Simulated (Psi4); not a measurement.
# doublet SiHF+ at 6 levels

Wanted: a comparison of 6 runs (U-r2SCAN/def2-TZVPPD, UBLYP/def2-TZVPPD, UM06-L/def2-TZVPPD, UPBE/def2-TZVPPD, UPBE0/def2-TZVPPD, USVWN5/def2-TZVPPD) of doublet SiHF+. 

Program for the calculation: Psi4 1.11.

2 further runs of the same task are left out: 2 set aside as unsound or not needed.

## (1) The structure to begin with

The species is SiHF+ (3 atoms), meant as a doublet with charge +1. SMILES of the parent species: `F[SiH]`. The coordinates come from a PBE0-D4/def2-TZVP relaxation. That shape belongs to the parent species and isn't relaxed for this state.

Bond lengths: F1–Si2 1.612 Å, Si2–H3 1.541 Å. Angles: F1–Si2–H3 96.3°.

## (2) A single-point energy at U-r2SCAN/def2-TZVPPD (run 1)

File fhsi.inp:

```
memory 2200 MB

molecule {
  1 2
  F     -2.06017942     0.04610932    -1.13818204
  Si     0.35300084     1.18939362     0.32843440
  H      1.68639159    -1.35795719     0.78480326
  units au
  symmetry c1
  no_reorient
  no_com
}

set basis def2-TZVPPD
set reference uks
set puream true
set e_convergence 1e-09
set d_convergence 1e-08
set scf_type pk
set dft_radial_points 99
set dft_spherical_points 590
set maxiter 100

energy_value, wavefunction = energy("r2scan", return_wfn=True)
oeprop(wavefunction, "WIBERG_LOWDIN_INDICES", "LOWDIN_CHARGES", "MULLIKEN_CHARGES")
print_variables()
```

Started as:

```sh
$ psi4 -i fhsi.inp -o fhsi.out -n 1
```

fhsi.out:

```text
[...]
  Running in c1 symmetry.
[...]
  Nuclear repulsion =   48.194575458699973
[...]
  Multiplicity = 2
[...]
  Nalpha       = 12
  Nbeta        = 11
[...]
    Number of basis functions: 105
[...]
   @UKS iter   1:  -389.50241318365192   -1.43600e-02   4.19213e-03 DIIS/ADIIS
[...]
   @UKS iter  12:  -389.56519998113896   -5.68434e-12   8.87442e-09 DIIS
[...]
   @S^2 Observed:                7.610093766E-01
[...]
  @UKS Final Energy:  -389.56519998113896
   => Energetics <=
    Nuclear Repulsion Energy =             48.1945754586999726
    One-Electron Energy =                -629.6317336415031605
    Two-Electron Energy =                 223.2411520985239122
    DFT Exchange-Correlation Energy =     -31.3691938968597093
    Empirical Dispersion Energy =           0.0000000000000000
    VV10 Nonlocal Energy =                  0.0000000000000000
    Total Energy =                       -389.5651999811389601
[...]
 Multipole Moments:
 ------------------------------------------------------------------------------------
     Multipole            Electronic (a.u.)      Nuclear  (a.u.)        Total (a.u.)
 ------------------------------------------------------------------------------------
 L = 1.  Multiply by 2.5417464519 to convert [e a0] to [Debye]
 Dipole X            :         12.6768336          -11.9132114            0.7636221
 Dipole Y            :        -14.5367687           15.7085374            1.1717687
 Dipole Z            :          5.4151187           -4.8607535            0.5543652
 Magnitude           :                                                    1.5044871
[...]
```

Wall time 61 s (1 thread of Intel Xeon Platinum 8175M at 2.50GHz (Skylake/Cascade Lake), shared host); peak memory 1 GiB.

## (3) Energy and gradient at UBLYP/def2-TZVPPD (run 2)

File job.in:

```
memory 2200 mb

molecule system {
  1 2
  F
  Si 1 r2
  H 2 r3 1 a3

  r2 = 1.612168
  r3 = 1.540551
  a3 = 96.30929
  symmetry c1
  no_reorient
  no_com
}

set basis def2-TZVPPD
set reference uks
set puream true
set e_convergence 1e-09
set d_convergence 1e-08
set scf_type pk
set dft_radial_points 99
set dft_spherical_points 590
set maxiter 100

E, wfn = gradient('blyp', return_wfn=True)
oeprop(wfn, 'LOWDIN_CHARGES', 'QUADRUPOLE', 'DIPOLE')
```

Started as:

```sh
$ psi4 job.in job.out -n 1
```

job.out:

```text
[...]
  Running in c1 symmetry.
[...]
  Nuclear repulsion =   48.194571950340311
[...]
  Multiplicity = 2
[...]
  Nalpha       = 12
  Nbeta        = 11
[...]
    Number of basis functions: 105
[...]
   @UKS iter   1:  -389.56750365922062    1.91701e-02   4.61369e-03 DIIS/ADIIS
[...]
   @UKS iter  12:  -389.64003865672368   -3.24007e-12   5.37900e-09 DIIS
[...]
   @S^2 Observed:                7.550160575E-01
[...]
  @UKS Final Energy:  -389.64003865672368
   => Energetics <=
    Nuclear Repulsion Energy =             48.1945719503403112
    One-Electron Energy =                -629.5848053303777760
    Two-Electron Energy =                 223.1726358028690527
    DFT Exchange-Correlation Energy =     -31.4224410795553055
    Empirical Dispersion Energy =           0.0000000000000000
    VV10 Nonlocal Energy =                  0.0000000000000000
    Total Energy =                       -389.6400386567236751
[...]
  -Total Gradient:
     Atom            X                  Y                   Z
    ------   -----------------  -----------------  -----------------
       1        0.009982124244     0.025666743946    -0.000000000000
       2       -0.008480902002    -0.036348127968     0.000000000001
       3       -0.001501288832     0.010676185773    -0.000000000001
[...]
```

It took 33 s on 1 thread of Intel Xeon Platinum 8175M at 2.50GHz (Skylake/Cascade Lake), shared host; peak memory 0.9 GiB.

Runs 3 to 5 aren't shown in full; the table further down has their settings and results.

## (4) Energy and forces at USVWN5/def2-TZVPPD (run 6)

File input.inp:

```
memory 2200 MB

molecule system {
  1 2
  F     -2.06017942     0.04610932    -1.13818204
  Si     0.35300084     1.18939362     0.32843440
  H      1.68639159    -1.35795719     0.78480326
  units bohr
  symmetry c1
}

set {
  basis                def2-TZVPPD
  reference            uks
  puream               true
  e_convergence        1e-09
  d_convergence        1e-08
  scf_type             pk
  dft_radial_points    99
  dft_spherical_points 590
  maxiter              100
}

gradient("scf", dft_functional={"name": "SVWN5", "x_functionals": {"LDA_X": {}}, "c_functionals": {"LDA_C_VWN": {}}})
```

Started as:

```sh
$ psi4 -i input.inp -o input.out -n 1
```

input.out:

```text
[...]
  Running in c1 symmetry.
[...]
  Nuclear repulsion =   48.194575458699951
[...]
  Multiplicity = 2
[...]
  Nalpha       = 12
  Nbeta        = 11
[...]
    Number of basis functions: 105
[...]
   @UKS iter   1:  -387.78399033822876    2.35886e-02   3.96985e-03 ADIIS/DIIS
[...]
   @UKS iter  12:  -387.83758372932652   -1.25056e-12   2.39892e-09 DIIS
[...]
   @S^2 Observed:                7.526242065E-01
[...]
  @UKS Final Energy:  -387.83758372932652
   => Energetics <=
    Nuclear Repulsion Energy =             48.1945754586999513
    One-Electron Energy =                -629.4134225961770426
    Two-Electron Energy =                 222.9387449189944732
    DFT Exchange-Correlation Energy =     -29.5574815108439353
    Empirical Dispersion Energy =           0.0000000000000000
    VV10 Nonlocal Energy =                  0.0000000000000000
    Total Energy =                       -387.8375837293265249
[...]
  -Total Gradient:
     Atom            X                  Y                   Z
    ------   -----------------  -----------------  -----------------
       1       -0.034936330357    -0.023526683289     0.000000000000
       2        0.044792677447     0.024279770065    -0.000000000000
       3       -0.009850421991    -0.000751050741     0.000000000000
[...]
```

It took 28 s on 1 thread of Intel Xeon Platinum 8175M at 2.50GHz (Skylake/Cascade Lake), shared host; peak memory 0.56 GiB.

## (5) Overview of the runs

| run | level | task | energy (Eh) | HOMO energy (eV) | LUMO energy (eV) | ⟨S²⟩ | wall time |
| --- | --- | --- | --- | --- | --- | --- | --- |
| 1 | U-r2SCAN/def2-TZVPPD | energy | -389.565200 | -15.20 | -12.54 | 0.761 | 61 s |
| 2 | UBLYP/def2-TZVPPD | gradient | -389.640039 | -14.63 | -13.05 | 0.755 | 33 s |
| 3 | UM06-L/def2-TZVPPD | energy | -389.611181 | -14.96 | -13.08 | 0.755 | 51 s |
| 4 | UPBE/def2-TZVPPD | energy | -389.393180 | -14.75 | -13.00 | 0.755 | 25 s |
| 5 | UPBE0/def2-TZVPPD | energy | -389.413670 | -16.13 | -12.03 | 0.759 | 26 s |
| 6 | USVWN5/def2-TZVPPD | gradient | -387.837584 | -14.67 | -13.30 | 0.753 | 28 s |

## (6) Outcome

| quantity | value |
| --- | --- |
| run 6: total energy | -387.83758 Eh |
| run 6: HOMO energy (highest over α and β) | -14.67 eV |
| run 6: LUMO energy (lowest over α and β) | -13.30 eV |
| run 6: ⟨S²⟩ | 0.753 |
| run 6: largest force on an atom | 2.620 eV/Å |

In words: Totals of different functionals can't be ranked against each other. All runs together took 3.7 min, the longest 61 s.
